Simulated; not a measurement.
**How the TO phonon frequency at L of rock-salt NaF moves with the method**

No measured value is used here.

| level (code) | value (cm⁻¹) | cell (Å³/atom) |
|---|---|---|
| LDA | 221 | 11.41 |
| PBE | 184 | 12.99 |
| PBEsol | 195 | 12.40 |
| r²SCAN | 212 | 12.12 |

Each level is taken at its own relaxed cell. Cutoffs differ between the levels. The program's density-functional and Hartree–Fock values are scalar-relativistic unless marked +SOC, with PAW data made under PBE.

The program is a code for electronic structure.
